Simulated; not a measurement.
Consider the formal loss of a carbene: `C/C(F)=C(/C)F` → `C/C(F)=C\F` + `[CH2]` (triplet).

Computed with an electronic-structure code on PBE0-D4/def2-TZVP structures; ΔE is electronic, products minus reactants. CBS: MP2 limit from def2 TZ/QZ plus the TZ coupled-cluster correction, frozen cores. This one scheme is used for every species. Double bonds are as drawn, so ΔE can hold a change between cis and trans. Triplets are unrestricted, without spin–orbit coupling.

| species | CCSD(T)/def2-SVP energy (Eh) |
| --- | --- |
| `C/C(F)=C(/C)F` | -354.52689 |
| `C/C(F)=C\F` | -315.34926 |
| `[CH2]` (triplet) | -39.00756 |

(1) Work out ΔE.

Largest T1 diagnostic among the species: 0.012.

Answers

(1) ΔE = (-315.34926) + (-39.00756) − (-354.52689) = 0.17007 Eh = +446.5 kJ/mol. CCSD(T)/CBS gives +460.9 kJ/mol.

The D4 term adds +9.6 kJ/mol with B3LYP and +5.2 kJ/mol with PBE0; it sums over pairs of atoms, weighted by their polarisabilities, and B3LYP, whose exchange is more repulsive, gets the larger term. From r2SCAN to r2SCAN0 (25 % exact exchange), in def2-TZVPP and without D4, ΔE moves by −4.3 kJ/mol. At CCSD(T), def2-SVP lies −14.4 kJ/mol from the extrapolated value and def2-TZVPP −11.6 kJ/mol.

B3LYP here is the variant with VWN-RPA as its local correlation; programs differ in this.

Wall times of runs on species here (3 to 12 atoms): PBE0-D4/def2-TZVPP single point (3 runs), 0.5 to 3 s each; PBE0-D4/def2-TZVP vibrational analysis (3 runs), 1.9 s to 3.1 min each. They ran on 2 to 4 threads of AMD EPYC 7R13 or Arm Neoverse V1 (where recorded). Some hosts were shared, so the times are rough. The program was a development build.
